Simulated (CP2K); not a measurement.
# AM1 run of Al2NH5 (SMILES [AlH2][NH][AlH2])

What is the energy change on altering one bond length of Al2NH5 at AM1? 

Program for the calculation: CP2K 2026.2.

2 further runs of the same task are left out: 2 set aside as unsound or not needed.

**1. The structure to begin with**

Al2NH5: 8 atoms, total charge 0, spin state singlet. As SMILES, `[AlH2][NH][AlH2]`. The shape comes from GFN2-xTB, which is rough for such elements, and wasn't checked as a minimum.

Bond lengths: Al1–N2 1.809 Å, N2–Al3 1.809 Å, Al1–H4 1.542 Å, Al1–H5 1.544 Å, N2–H6 1.027 Å, Al3–H7 1.542 Å, Al3–H8 1.543 Å. Angles: Al1–N2–Al3 148.1°, Al1–N2–H6 103.9°, Al3–N2–H6 108.0°, N2–Al1–H4 123.6°, N2–Al1–H5 117.8°, N2–Al3–H7 120.4°, N2–Al3–H8 121.0°, H4–Al1–H5 118.5°, H7–Al3–H8 118.6°.

**2. A single-point energy at AM1**

molecule.pdb reads:

```
HETATM    1 Al   MOL A   1      -1.121   1.102  -0.744  1.00  0.00          AL
HETATM    2 N    MOL A   1       0.164   0.234   0.187  1.00  0.00           N
HETATM    3 Al   MOL A   1       0.978  -1.331   0.588  1.00  0.00          AL
HETATM    4 H    MOL A   1      -2.184   0.387  -1.602  1.00  0.00           H
HETATM    5 H    MOL A   1      -1.149   2.644  -0.669  1.00  0.00           H
HETATM    6 H    MOL A   1       0.635   0.980   0.713  1.00  0.00           H
HETATM    7 H    MOL A   1       2.225  -1.786  -0.197  1.00  0.00           H
HETATM    8 H    MOL A   1       0.452  -2.231   1.725  1.00  0.00           H
END
```

qs.inp reads:

```
&GLOBAL
   PROJECT qs
   RUN_TYPE ENERGY
   PRINT_LEVEL MEDIUM
&END GLOBAL
&FORCE_EVAL
   METHOD Quickstep
   &DFT
      CHARGE 0
      MULTIPLICITY 1
      &QS
         METHOD AM1
         EPS_DEFAULT 1.0E-10
         &SE
            &COULOMB
               CUTOFF [angstrom] 50
               RC_RANGE [angstrom] 0
            &END COULOMB
            &EXCHANGE
               CUTOFF [angstrom] 50
               RC_RANGE [angstrom] 0
            &END EXCHANGE
         &END SE
      &END QS
      &POISSON
         PERIODIC NONE
         POISSON_SOLVER ANALYTIC
      &END POISSON
      ! self-consistent field
      &SCF
         SCF_GUESS ATOMIC
         EPS_SCF 1.0E-07
         MAX_SCF 100
         ADDED_MOS 2
         &DIAGONALIZATION
            ALGORITHM STANDARD
         &END DIAGONALIZATION
         &MIXING
            METHOD DIRECT_P_MIXING
            ALPHA 0.4
         &END MIXING
      &END SCF
      ! extra output
      &PRINT
         &MOMENTS
            PERIODIC F
            REFERENCE COM
            MAX_MOMENT 1
         &END MOMENTS
         &MO ON
            ENERGIES T
            OCCUPATION_NUMBERS T
            NDIGITS 6
            &EACH
               QS_SCF 0
            &END EACH
            ADD_LAST NUMERIC
         &END MO
         &HIRSHFELD OFF
         &END HIRSHFELD
      &END PRINT
   &END DFT
   &SUBSYS
      &CELL
         ABC [angstrom] 16.4 16.9 15.3
         PERIODIC NONE
      &END CELL
      &TOPOLOGY
         COORD_FILE_NAME molecule.pdb
         COORD_FILE_FORMAT PDB
         CONN_FILE_FORMAT OFF
         &CENTER_COORDINATES
         &END CENTER_COORDINATES
      &END TOPOLOGY
   &END SUBSYS
&END FORCE_EVAL
```

Command:

```console
OMP_NUM_THREADS=1 cp2k.psmp qs.inp > qs.out
```

The program printed:

```text
CP2K| version string:                                       CP2K version 2026.2
[...]
 GLOBAL| Method name                                                        CP2K
[...]
 GLOBAL| Run type                                                         ENERGY
[...]
                             - Atoms:                                          8
[...]
                             - Spherical basis functions:                     17
[...]
 Number of electrons:                                                         16
[...]
     1 P_Mix/Diag. 0.40E+00    0.0     0.72214684       -10.0988649217 -1.01E+01
[...]
    18 DIIS/Diag.  0.38E-07    0.0     0.00000008       -13.7945873661 -4.48E-12
  *** SCF run converged in    18 steps ***
  Core-core repulsion energy [eV]:                            567.84104698399085
  Core Hamiltonian energy [eV]:                              -567.18532548257201
  Two-electron integral energy [eV]:                         -752.05106692858078
  Electronic energy [eV]:                                    -943.21085894686246
  Total energy [eV]:                                         -375.36981196287155
  Atomic reference energy [eV]:                               375.32245803694309
  Heat of formation [kcal/mol]:                                -1.09200756042062
[...]
 SE_DIPOLE| Moment [Debye]         -1.26558785       0.26867412      -1.02216464
 SE_DIPOLE| Derivative [a.u.]       0.00000000       0.00000000       0.00000000
 ENERGY| Total FORCE_EVAL ( QS ) energy [hartree]            -13.794587366141254
[...]
```

Wall time 1.1 s (1 thread of Intel Xeon Platinum 8259CL at 2.50GHz (Skylake/Cascade Lake), shared host); peak memory 0.19 GiB.

**3. The distorted shape at the same level**

molecule.pdb reads:

```
HETATM    1 Al   MOL A   1      -1.173   1.012  -0.631  1.00  0.00          AL
HETATM    2 N    MOL A   1       0.111   0.144   0.301  1.00  0.00           N
HETATM    3 Al   MOL A   1       0.925  -1.421   0.702  1.00  0.00          AL
HETATM    4 H    MOL A   1      -2.236   0.297  -1.488  1.00  0.00           H
HETATM    5 H    MOL A   1      -1.202   2.554  -0.556  1.00  0.00           H
HETATM    6 H    MOL A   1       0.582   0.890   0.827  1.00  0.00           H
HETATM    7 H    MOL A   1       2.172  -1.876  -0.084  1.00  0.00           H
HETATM    8 H    MOL A   1       0.452  -2.231   1.725  1.00  0.00           H
END
```

gas.inp reads:

```
&GLOBAL
   PROJECT_NAME gas
   RUN_TYPE ENERGY
   PRINT_LEVEL MEDIUM
&END GLOBAL

&FORCE_EVAL
   METHOD QUICKSTEP
   &DFT
      &QS
         METHOD AM1
         EPS_DEFAULT 1.0E-10
         &SE
            &COULOMB
               CUTOFF [angstrom] 50
               RC_RANGE [angstrom] 0
            &END COULOMB
            &EXCHANGE
               CUTOFF [angstrom] 50
               RC_RANGE [angstrom] 0
            &END EXCHANGE
         &END SE
      &END QS
      &POISSON
         PERIODIC NONE
         POISSON_SOLVER ANALYTIC
      &END POISSON
      &SCF
         SCF_GUESS ATOMIC
         EPS_SCF 1.0E-07
         MAX_SCF 100
         ADDED_MOS 2
         &DIAGONALIZATION
            ALGORITHM STANDARD
         &END DIAGONALIZATION
         &MIXING
            METHOD DIRECT_P_MIXING
            ALPHA 0.4
         &END MIXING
      &END SCF
      &PRINT
         &MOMENTS
            PERIODIC F
            REFERENCE COM
            MAX_MOMENT 1
         &END MOMENTS
         &MO ON
            ENERGIES T
            OCCUPATION_NUMBERS T
            NDIGITS 6
            &EACH
               QS_SCF 0
            &END EACH
            ADD_LAST NUMERIC
         &END MO
         &HIRSHFELD OFF
         &END HIRSHFELD
      &END PRINT
   &END DFT
   &SUBSYS
      &CELL
         ABC 16.4 16.8 15.2
         PERIODIC NONE
      &END CELL
      &TOPOLOGY
         COORD_FILE_NAME molecule.pdb
         COORD_FILE_FORMAT PDB
         CONN_FILE_FORMAT OFF
         &CENTER_COORDINATES
         &END CENTER_COORDINATES
      &END TOPOLOGY
   &END SUBSYS
&END FORCE_EVAL
```

Command:

```console
OMP_NUM_THREADS=1 cp2k.psmp -i gas.inp -o gas.out
```

The program printed:

```text
CP2K| version string:                                       CP2K version 2026.2
[...]
 GLOBAL| Method name                                                        CP2K
[...]
 GLOBAL| Run type                                                         ENERGY
[...]
                             - Atoms:                                          8
[...]
                             - Spherical basis functions:                     17
[...]
 Number of electrons:                                                         16
[...]
     1 P_Mix/Diag. 0.40E+00    0.0     0.72229651       -10.0744398249 -1.01E+01
[...]
    21 DIIS/Diag.  0.42E-07    0.0     0.00000007       -13.7972770319 -1.08E-13
  *** SCF run converged in    21 steps ***
  Core-core repulsion energy [eV]:                            571.23686084317683
  Core Hamiltonian energy [eV]:                              -567.51479103750853
  Two-electron integral energy [eV]:                         -758.33014259033803
  Electronic energy [eV]:                                    -946.67986233267754
  Total energy [eV]:                                         -375.44300148950077
  Atomic reference energy [eV]:                               375.32245803694309
  Heat of formation [kcal/mol]:                                -2.77979827377147
[...]
 SE_DIPOLE| Moment [Debye]         -1.25099317       0.32428168      -1.09231532
 SE_DIPOLE| Derivative [a.u.]       0.00000000       0.00000000       0.00000000
 ENERGY| Total FORCE_EVAL ( QS ) energy [hartree]            -13.797277031871415
[...]
```

Run time: 1.1 s. Hardware: 1 thread of Intel Xeon Platinum 8259CL at 2.50GHz (Skylake/Cascade Lake), shared host; peak memory 0.19 GiB.

**4. Summary of results**

At AM1:

```
                                                          quantity          value
                                         first shape: total energy   -13.79459 Eh
                                        first shape: dipole moment         1.65 D
                                          first shape: HOMO energy       -9.51 eV
                                          first shape: LUMO energy       -0.98 eV
                                        first shape: HOMO–LUMO gap        8.53 eV
                                    first shape: heat of formation  -1.1 kcal/mol
                                     distorted shape: total energy   -13.79728 Eh
                                    distorted shape: dipole moment         1.69 D
                                      distorted shape: HOMO energy       -9.54 eV
                                      distorted shape: LUMO energy       -0.95 eV
                                    distorted shape: HOMO–LUMO gap        8.59 eV
                                distorted shape: heat of formation  -2.8 kcal/mol
energy change with the Al3–H8 bond shortened from 1.543 to 1.388 Å      -0.073 eV
```

With the Al3–H8 bond shortened from 1.543 to 1.388 Å the energy falls by 0.07 eV (7.1 kJ/mol). The first shape isn't relaxed at this level, so the change isn't measured from a minimum.
